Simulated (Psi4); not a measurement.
# PBE0/def2-SVPD run of C3H3N (Z-propargylimine)

Aim: the vertical ionisation energy of C3H3N (Z-propargylimine) at PBE0/def2-SVPD, from 2 runs. 

Program for the calculation: Psi4 1.11.

## Step 1: The structure to begin with

C3H3N has 7 atoms, charge 0, and is taken as a singlet. SMILES: `[H]/N=C\C#C`. The shape is that of a PBE0-D4/def2-TZVP optimisation.

Bond lengths: N2–C3 1.269 Å, C3–C4 1.430 Å, C4–C5 1.202 Å, H1–N2 1.021 Å, C3–H6 1.092 Å, C5–H7 1.065 Å. Angles: N2–C3–C4 126.0°, C3–C4–C5 179.5°, N2–C3–H6 118.1°, C4–C3–H6 115.9°, H1–N2–C3 110.5°, C4–C5–H7 179.6°.

## Step 2: Energy and gradient at PBE0/def2-SVPD

The input, input.json:

```json
{
 "schema_name": "qcschema_input",
 "schema_version": 1,
 "molecule": {
  "schema_name": "qcschema_molecule",
  "schema_version": 2,
  "symbols": ["H", "N", "C", "C", "C", "H", "H"],
  "geometry": [0.08122043, -3.63135441, 0.52305729, 1.08067768, -2.6737357, 1.86789979, 0.98343237, -0.31237173, 1.46317714, -0.32248176, 0.90003876, -0.56884536, -1.41421434, 1.9368181, -2.27022248, 1.9775417, 0.93934506, 2.76774957, -2.38615718, 2.84125992, -3.78279706],
  "molecular_charge": 0,
  "molecular_multiplicity": 1,
  "fix_symmetry": "c1",
  "fix_com": true,
  "fix_orientation": true
 },
 "driver": "gradient",
 "model": {
  "method": "pbe0",
  "basis": "def2-SVPD"
 },
 "keywords": {
  "puream": true,
  "e_convergence": 1e-09,
  "d_convergence": 1e-08,
  "scf_type": "pk",
  "dft_radial_points": 99,
  "dft_spherical_points": 590,
  "scf_properties": ["MAYER_INDICES", "MULLIKEN_CHARGES", "WIBERG_LOWDIN_INDICES"]
 }
}
```

Command:

```bash
$ psi4 --qcschema input.json -n 1 --memory 2200MB
```

stdout:

```text
[...]
  Running in c1 symmetry.
[...]
  Nuclear repulsion =   90.646063328634909
[...]
  Multiplicity = 1
[...]
  Nalpha       = 14
  Nbeta        = 14
[...]
    Number of basis functions: 104
[...]
   @RKS iter   1:  -170.24809959551848   -4.42055e-01   5.86104e-03 ADIIS/DIIS
[...]
   @RKS iter  12:  -170.44922640155028   -1.08002e-12   1.37886e-09 DIIS
[...]
    Orbital Energies [Eh]
    ---------------------
    Doubly Occupied:
       1A    -14.401900     2A    -10.310972     3A    -10.265577
       4A    -10.262198     5A     -0.946840     6A     -0.796185
       7A     -0.680087     8A     -0.581970     9A     -0.540422
      10A     -0.473096    11A     -0.397331    12A     -0.324824
      13A     -0.306186    14A     -0.300588
[...]
  @RKS Final Energy:  -170.44922640155028
   => Energetics <=
    Nuclear Repulsion Energy =             90.6460633286349093
    One-Electron Energy =                -408.0187069333979935
    Two-Electron Energy =                 165.1021060857808038
    DFT Exchange-Correlation Energy =     -18.1786888825680002
    Empirical Dispersion Energy =           0.0000000000000000
    VV10 Nonlocal Energy =                  0.0000000000000000
    Total Energy =                       -170.4492264015502769
[...]
 Multipole Moments:
 ------------------------------------------------------------------------------------
     Multipole            Electronic (a.u.)      Nuclear  (a.u.)        Total (a.u.)
 ------------------------------------------------------------------------------------
 L = 1.  Multiply by 2.5417464519 to convert [e a0] to [Debye]
 Dipole X            :         -3.1035091            2.7177663           -0.3857428
 Dipole Y            :          3.9495754           -3.4199885            0.5295869
 Dipole Z            :         -4.9472942            4.3279641           -0.6193300
 Magnitude           :                                                    0.9015705
[...]
  Mulliken Charges: (a.u.)
   Center  Symbol    Alpha    Beta     Spin     Total
       1     H     0.46437  0.46437  0.00000  0.07126
       2     N     3.60737  3.60737  0.00000 -0.21474
       3     C     2.87284  2.87284  0.00000  0.25432
       4     C     2.40540  2.40540  0.00000  1.18921
       5     C     3.55143  3.55143  0.00000 -1.10287
       6     H     0.58753  0.58753  0.00000 -0.17506
       7     H     0.51106  0.51106  0.00000 -0.02212
   Total alpha = 14.00000, Total beta = 14.00000, Total charge =  0.00000
  Mayer Bond Indices:
[...]
  -Total Gradient:
     Atom            X                  Y                   Z
    ------   -----------------  -----------------  -----------------
       1        0.000595520992     0.001904486607     0.000657049371
       2       -0.000564978627     0.005247826371    -0.001405775651
       3        0.000425839292    -0.000929954531     0.000705019150
       4       -0.008406448194     0.007879738114    -0.013084137151
       5        0.007458156536    -0.007294998304     0.011645366361
       6       -0.002916789274    -0.003641597480    -0.003822041407
       7        0.003408618317    -0.003165096666     0.005304356545
[...]
```

The result, in JSON:

```text
{
 "driver": "gradient",
 "model": {
  "method": "pbe0",
  "basis": "def2-SVPD"
 },
 "success": true,
 "return_result": [0.0005955209915087106, 0.0019044866065388022, 0.0006570493705007896, -0.0005649786265960882, 0.0052478263709689055, -0.0014057756507251662, 0.0004258392915676701, -0.0009299545311347857, 0.0007050191503400194, -0.008406448193612352, 0.007879738114472297, -0.013084137151065448, 0.007458156536480014, -0.007294998303902983, 0.011645366361054316, -0.0029167892740810247, -0.0036415974800956263, -0.0038220414067641484, 0.0034086183169304007, -0.003165096665736472, 0.005304356545284938],
 "properties": {
  "calcinfo_nbasis": 104,
  "calcinfo_nmo": 104,
  "calcinfo_nalpha": 14,
  "calcinfo_nbeta": 14,
  "calcinfo_natom": 7,
  "nuclear_repulsion_energy": 90.64606332863491,
  "return_energy": -170.44922640155028,
  "return_gradient": [0.0005955209915087106, 0.0019044866065388022, 0.0006570493705007896, -0.0005649786265960882, 0.0052478263709689055, -0.0014057756507251662, 0.0004258392915676701, -0.0009299545311347857, 0.0007050191503400194, -0.008406448193612352, 0.007879738114472297, -0.013084137151065448, 0.007458156536480014, -0.007294998303902983, 0.011645366361054316, -0.0029167892740810247, -0.0036415974800956263, -0.0038220414067641484, 0.0034086183169304007, -0.003165096665736472, 0.005304356545284938],
  "scf_one_electron_energy": -408.018706933398,
  "scf_two_electron_energy": 165.1021060857808,
  "scf_xc_energy": -18.178688882568,
  "scf_dipole_moment": [-0.3857427547468095, 0.5295868782773057, -0.6193300202742282],
  "scf_total_energy": -170.44922640155028,
  "scf_total_gradient": [0.0005955209915087106, 0.0019044866065388022, 0.0006570493705007896, -0.0005649786265960882, 0.0052478263709689055, -0.0014057756507251662, 0.0004258392915676701, -0.0009299545311347857, 0.0007050191503400194, -0.008406448193612352, 0.007879738114472297, -0.013084137151065448, 0.007458156536480014, -0.007294998303902983, 0.011645366361054316, -0.0029167892740810247, -0.0036415974800956263, -0.0038220414067641484, 0.0034086183169304007, -0.003165096665736472, 0.005304356545284938],
  "scf_iterations": 12
 }
}
```

Run time: 30 s. Hardware: 1 thread of Intel Xeon 6975P-C (Granite Rapids), shared host; peak memory 0.98 GiB.

## Step 3: The doublet cation, same level

The input, run.py:

```python
import psi4

psi4.set_memory('2200 MB')
psi4.set_num_threads(1)
psi4.core.set_output_file('run.log', False)

m = psi4.geometry("""
1 2
H      0.042980    -1.921630     0.276790
N      0.571870    -1.414880     0.988450
C      0.520410    -0.165300     0.774280
C     -0.170650     0.476280    -0.301020
C     -0.748370     1.024920    -1.201350
H      1.046470     0.497080     1.464630
H     -1.262700     1.503530    -2.001770
units angstrom
symmetry c1
no_reorient
no_com
""")

psi4.set_options({
    'basis': 'def2-SVPD',
    'reference': 'uks',
    'puream': True,
    'e_convergence': 1e-09,
    'd_convergence': 1e-08,
    'scf_type': 'pk',
    'dft_radial_points': 99,
    'dft_spherical_points': 590,
    'maxiter': 100,
})

e_tot, wfn = psi4.gradient('pbe0', return_wfn=True)
psi4.oeprop(wfn, 'DIPOLE', 'LOWDIN_CHARGES', 'WIBERG_LOWDIN_INDICES', title='PBE0')
print('gradient / Eh bohr^-1')
print(e_tot.np.round(6))
print(f'energy = {wfn.energy():.10f} Eh')
for k, v in sorted(psi4.core.scalar_variables().items()):
    print(f'{k:45s} {v:18.10f}')
```

Command:

```bash
$ python run.py
```

run.log, cut to the lines that bear on the results:

```text
[...]
  Running in c1 symmetry.
[...]
  Nuclear repulsion =   90.646063276904499
[...]
  Multiplicity = 2
[...]
  Nalpha       = 14
  Nbeta        = 13
[...]
    Number of basis functions: 104
[...]
   @UKS iter   1:  -169.94013776712225   -1.34093e-01   4.33065e-03 ADIIS/DIIS
[...]
   @UKS iter  17:  -170.06583954284957   -5.82645e-12   7.25159e-09 DIIS
[...]
   @S^2 Observed:                7.659852779E-01
[...]
  @UKS Final Energy:  -170.06583954284957
   => Energetics <=
    Nuclear Repulsion Energy =             90.6460632769044992
    One-Electron Energy =                -400.4507971084385645
    Two-Electron Energy =                 157.6589476572398496
    DFT Exchange-Correlation Energy =     -17.9200533685553438
    Empirical Dispersion Energy =           0.0000000000000000
    VV10 Nonlocal Energy =                  0.0000000000000000
    Total Energy =                       -170.0658395428495737
[...]
  -Total Gradient:
     Atom            X                  Y                   Z
    ------   -----------------  -----------------  -----------------
       1       -0.001743324640     0.042856292626    -0.007316926146
       2        0.030289514582    -0.032136313071     0.047592610098
       3       -0.019613534335    -0.030516392459    -0.025107976518
       4       -0.019568776144     0.038482263580    -0.032706531582
       5        0.009833330823    -0.006766402080     0.015036859906
       6       -0.005040265987    -0.004484986383    -0.006814217381
       7        0.005843218770    -0.007434630631     0.009316437204
[...]
 Multipole Moments:
 ------------------------------------------------------------------------------------
     Multipole            Electronic (a.u.)      Nuclear  (a.u.)        Total (a.u.)
 ------------------------------------------------------------------------------------
 L = 1.  Multiply by 2.5417464519 to convert [e a0] to [Debye]
 Dipole X            :         -2.6793203            2.7177663            0.0384460
 Dipole Y            :          3.0725852           -3.4199885           -0.3474033
 Dipole Z            :         -4.2333387            4.3279642            0.0946254
 Magnitude           :                                                    0.3621065
[...]
```

On the terminal:

```text
gradient / Eh bohr^-1
[[-0.001743  0.042856 -0.007317]
 [ 0.03029  -0.032136  0.047593]
 [-0.019614 -0.030516 -0.025108]
 [-0.019569  0.038482 -0.032707]
 [ 0.009833 -0.006766  0.015037]
 [-0.00504  -0.004485 -0.006814]
 [ 0.005843 -0.007435  0.009316]]
energy = -170.0658395428 Eh
CURRENT ENERGY                                   -170.0658395428
CURRENT REFERENCE ENERGY                         -170.0658395428
DD SOLVATION ENERGY                                 0.0000000000
DFT FUNCTIONAL TOTAL ENERGY                      -170.0658395428
DFT TOTAL ENERGY                                 -170.0658395428
DFT VV10 ENERGY                                     0.0000000000
DFT XC ENERGY                                     -17.9200533686
GRID ELECTRONS ALPHA                               13.9999999557
GRID ELECTRONS BETA                                12.9999999341
GRID ELECTRONS TOTAL                               26.9999998898
NUCLEAR REPULSION ENERGY                           90.6460632769
ONE-ELECTRON ENERGY                              -400.4507971084
PCM POLARIZATION ENERGY                             0.0000000000
PE ENERGY                                           0.0000000000
SCF ITERATION ENERGY                             -170.0658395428
SCF ITERATIONS                                     17.0000000000
SCF TOTAL ENERGY                                 -170.0658395428
TWO-ELECTRON ENERGY                               157.6589476572
XC GRID RADIAL POINTS                              99.0000000000
XC GRID SPHERICAL POINTS                          590.0000000000
XC GRID TOTAL POINTS                           391983.0000000000
```

Wall time 41 s (1 thread of Intel Xeon 6975P-C (Granite Rapids), shared host); peak memory 0.98 GiB.

## Step 4: What came out

At PBE0/def2-SVPD:

| quantity | value |
| --- | --- |
| singlet C3H3N: total energy | -170.44923 Eh |
| singlet C3H3N: dipole moment | 2.29 D |
| singlet C3H3N: HOMO energy | -8.18 eV |
| singlet C3H3N: LUMO energy | -1.63 eV |
| singlet C3H3N: HOMO–LUMO gap | 6.55 eV |
| singlet C3H3N: largest force on an atom | 0.897 eV/Å |
| doublet cation: total energy | -170.06584 Eh |
| doublet cation: HOMO energy (highest over α and β) | -14.82 eV |
| doublet cation: LUMO energy (lowest over α and β) | -12.59 eV |
| doublet cation: ⟨S²⟩ | 0.766 |
| doublet cation: largest force on an atom | 3.339 eV/Å |
| vertical ionisation energy (to the doublet cation) | 10.432 eV |

What this shows: The vertical ionisation energy comes to 10.43 eV (241 kcal/mol). The largest force (singlet C3H3N) is 0.90 eV/Å: the shape isn't a stationary point for this species at this level. The negative HOMO energy of the first species, 8.18 eV, lies 2.25 eV below that difference. Mulliken charges (singlet C3H3N) run from -1.10 on C5 to +1.19 on C4; in a basis this large or diffuse they mean little.
